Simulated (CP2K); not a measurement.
# UPBE/TZV2P-MOLOPT-PBE-GTH (core potential) run of SiCl (SMILES [Si]Cl)

Aim: the energy change on altering one bond length of SiCl at UPBE/TZV2P-MOLOPT-PBE-GTH (core potential), from 2 runs. 

The calculation is run with CP2K 2026.2.

**1. The molecule**

SiCl: 2 atoms, total charge 0, spin state doublet. SMILES: `[Si]Cl`. The shape is that of a PBE0-D4/def2-TZVP optimisation.

Bond lengths: Si1–Cl2 2.067 Å.

**2. A single-point energy at UPBE/TZV2P-MOLOPT-PBE-GTH (core potential)**

run.inp

```
&GLOBAL
   PROJECT run
   RUN_TYPE ENERGY
   PRINT_LEVEL MEDIUM
&END

&FORCE_EVAL
   METHOD QUICKSTEP
   &DFT
      BASIS_SET_FILE_NAME BASIS_MOLOPT_UZH
      POTENTIAL_FILE_NAME POTENTIAL_UZH
      MULTIPLICITY 2
      UKS T
      &QS
         METHOD GPW
         EPS_DEFAULT 1.0E-10
      &END
      &MGRID
         CUTOFF 400
         REL_CUTOFF 50
         NGRIDS 4
      &END
      &POISSON
         PERIODIC NONE
         POISSON_SOLVER MULTIPOLE
      &END
      &SCF
         SCF_GUESS ATOMIC
         EPS_SCF 1.0E-05
         MAX_SCF 40
         &OT
            MINIMIZER DIIS
            PRECONDITIONER FULL_ALL
         &END
         &OUTER_SCF
            EPS_SCF 1.0E-05
            MAX_SCF 2
         &END
      &END
      &XC
         &XC_FUNCTIONAL PBE
         &END
      &END
      &PRINT
         &MOMENTS
            PERIODIC F
            REFERENCE COM
            MAX_MOMENT 1
         &END
         &MO_CUBES
            NLUMO 2
            NHOMO -1
            WRITE_CUBE F
         &END
         &HIRSHFELD OFF
         &END
      &END
   &END
   &SUBSYS
      &CELL
         ABC 8.8 7.6 7.9
         PERIODIC NONE
      &END
      &COORD
         Si     0.881810    -0.293660     0.452120
         Cl    -0.881810     0.293660    -0.452120
      &END
      &TOPOLOGY
         &CENTER_COORDINATES
         &END
      &END
      &KIND Si
         BASIS_SET TZV2P-MOLOPT-PBE-GTH-q4
         POTENTIAL GTH-PBE-q4
      &END
      &KIND Cl
         BASIS_SET TZV2P-MOLOPT-PBE-GTH-q7
         POTENTIAL GTH-PBE-q7
      &END
   &END
&END
```

On the command line:

```sh
$ OMP_NUM_THREADS=1 cp2k.psmp run.inp > run.out
```

The log of the run:

```text
CP2K| version string:                                       CP2K version 2026.2
[...]
 GLOBAL| Method name                                                        CP2K
[...]
 GLOBAL| Run type                                                         ENERGY
[...]
 DFT| Spin unrestricted (spin-polarized) Kohn-Sham calculation               UKS
 DFT| Multiplicity                                                             2
[...]
 DFT| Charge                                                                   0
[...]
 FUNCTIONAL| PBE:
 QS| Method:                                                                 GPW
[...]
 QS| Density cutoff [a.u.]:                                                200.0
[...]
 QS| Relative density cutoff [a.u.]:                                        25.0
[...]
                             - Atoms:                                          2
[...]
                             - Spherical basis functions:                     58
[...]
 Number of electrons:                                                          6
[...]
     1 OT DIIS     0.15E+00    5.4     0.13194016       -17.9981086476 -1.80E+01
[...]
     8 OT DIIS     0.15E+00    5.2     0.00000996       -18.8505900769 -4.81E-08
  *** SCF run converged in     8 steps ***
[...]
  Overlap energy of the core charge distribution:               0.00000000059837
  Self energy of the core charge distribution:                -43.96007397967265
  Core Hamiltonian energy:                                      9.77367511624662
  Hartree energy:                                              19.33345780722335
  Exchange-correlation energy:                                 -3.99764902127813
  Total energy:                                               -18.85059007688244
[...]
                     Mulliken Population Analysis
 #  Atom  Element  Kind  Atomic population (alpha,beta) Net charge  Spin moment
       1     Si       1         2.362129     1.413724     0.224147     0.948406
       2     Cl       2         3.637871     3.586276    -0.224147     0.051594
 # Total charge and spin        6.000000     5.000000     0.000000     1.000000
[...]
  Dipole moment [Debye]
    X=  0.5507346E+00 Y= -0.1886009E+00 Z=  0.2906940E+00  Total=      0.6506781
[...]
 HOMO - LUMO gap [eV] :    4.149951
 ENERGY| Total FORCE_EVAL ( QS ) energy [hartree]            -18.850590076882440
[...]
```

Run time: 3.2 min. Hardware: 1 thread of Intel Xeon at 2.70GHz, shared host; peak memory 0.64 GiB.

**3. The distorted shape, same level**

job.inp

```
&GLOBAL
  PROJECT job
  RUN_TYPE ENERGY
  PRINT_LEVEL MEDIUM
&END GLOBAL

&FORCE_EVAL
  METHOD Quickstep
  &DFT
    BASIS_SET_FILE_NAME BASIS_MOLOPT_UZH
    POTENTIAL_FILE_NAME POTENTIAL_UZH
    CHARGE 0
    MULTIPLICITY 2
    UNRESTRICTED_KOHN_SHAM T
    # Quickstep
    &QS
      METHOD GPW
      EPS_DEFAULT 1.0E-10
    &END QS
    &MGRID
      CUTOFF 400
      REL_CUTOFF 50
      NGRIDS 4
    &END MGRID
    # no periodic images
    &POISSON
      PERIODIC NONE
      POISSON_SOLVER MULTIPOLE
    &END POISSON
    &SCF
      SCF_GUESS ATOMIC
      EPS_SCF 1.0E-05
      MAX_SCF 40
      &OT ON
        MINIMIZER DIIS
        PRECONDITIONER FULL_ALL
      &END OT
      &OUTER_SCF
        EPS_SCF 1.0E-05
        MAX_SCF 2
      &END OUTER_SCF
    &END SCF
    # exchange and correlation
    &XC
      &XC_FUNCTIONAL PBE
      &END XC_FUNCTIONAL
    &END XC
    # extra output
    &PRINT
      &MOMENTS
        PERIODIC F
        REFERENCE COM
        MAX_MOMENT 1
      &END MOMENTS
      &MO_CUBES
        NLUMO 2
        NHOMO -1
        WRITE_CUBE F
      &END MO_CUBES
      &HIRSHFELD OFF
      &END HIRSHFELD
    &END PRINT
  &END DFT
  &SUBSYS
    &CELL
      ABC [angstrom] 10.2 8.1 8.6
      PERIODIC NONE
    &END CELL
    &COORD
      Si     6.687257     3.521412     5.113816
      Cl     3.512742     4.578588     3.486184
    &END COORD
    &KIND Si
      BASIS_SET TZV2P-MOLOPT-PBE-GTH-q4
      POTENTIAL GTH-PBE-q4
    &END KIND
    &KIND Cl
      BASIS_SET TZV2P-MOLOPT-PBE-GTH-q7
      POTENTIAL GTH-PBE-q7
    &END KIND
  &END SUBSYS
&END FORCE_EVAL
```

On the command line:

```sh
$ OMP_NUM_THREADS=1 cp2k.psmp -i job.inp -o job.out
```

The log of the run:

```text
CP2K| version string:                                       CP2K version 2026.2
[...]
 GLOBAL| Method name                                                        CP2K
[...]
 GLOBAL| Run type                                                         ENERGY
[...]
 DFT| Spin unrestricted (spin-polarized) Kohn-Sham calculation               UKS
 DFT| Multiplicity                                                             2
[...]
 DFT| Charge                                                                   0
[...]
 FUNCTIONAL| PBE:
 QS| Method:                                                                 GPW
[...]
 QS| Density cutoff [a.u.]:                                                200.0
[...]
 QS| Relative density cutoff [a.u.]:                                        25.0
[...]
                             - Atoms:                                          2
[...]
                             - Spherical basis functions:                     58
[...]
 Number of electrons:                                                          6
[...]
     1 OT DIIS     0.15E+00    3.8     0.13933075       -17.1264488580 -1.71E+01
[...]
    40 OT DIIS     0.15E+00    2.7     0.00000695       -18.7271795975 -6.23E-07
  *** SCF run converged in    40 steps ***
[...]
  Overlap energy of the core charge distribution:               0.00000000000000
  Self energy of the core charge distribution:                -43.96007397967265
  Core Hamiltonian energy:                                      9.57125446810175
  Hartree energy:                                              19.53552357823555
  Exchange-correlation energy:                                 -3.87388366420365
  Total energy:                                               -18.72717959753900
[...]
                     Mulliken Population Analysis
 #  Atom  Element  Kind  Atomic population (alpha,beta) Net charge  Spin moment
       1     Si       1         2.531398     1.078122     0.390480     1.453276
       2     Cl       2         3.468602     3.921878    -0.390480    -0.453276
 # Total charge and spin        6.000000     5.000000     0.000000     1.000000
[...]
  Dipole moment [Debye]
    X=  0.5739124E+01 Y= -0.1924239E+01 Z=  0.2957128E+01  Total=      6.7368275
[...]
 HOMO - LUMO gap [eV] :    1.202807
 ENERGY| Total FORCE_EVAL ( QS ) energy [hartree]            -18.727179597538999
[...]
```

It took 6.6 min on 1 thread of Intel Xeon at 2.70GHz, shared host; peak memory 0.8 GiB.

**4. What came out**

Level: UPBE/TZV2P-MOLOPT-PBE-GTH (core potential).

```
                                                           quantity         value
                                          first shape: total energy  -18.85059 Eh
                                         first shape: dipole moment        0.65 D
                    first shape: HOMO energy (highest over α and β)      -3.97 eV
                     first shape: LUMO energy (lowest over α and β)      -3.69 eV
                                                  first shape: ⟨S²⟩         0.756
                                      distorted shape: total energy  -18.72718 Eh
                                     distorted shape: dipole moment        6.74 D
                distorted shape: HOMO energy (highest over α and β)      -5.78 eV
                 distorted shape: LUMO energy (lowest over α and β)      -5.66 eV
                                              distorted shape: ⟨S²⟩         1.020
energy change with the Si1–Cl2 bond stretched from 2.067 to 3.721 Å      3.358 eV
```

**Reading.** With the Si1–Cl2 bond stretched from 2.067 to 3.721 Å the energy rises by 3.36 eV (324 kJ/mol). The first shape isn't relaxed at this level, so the change isn't measured from a minimum. ⟨S²⟩ (distorted shape) is 1.02 where a pure doublet has 0.75: the reference is spin-contaminated.
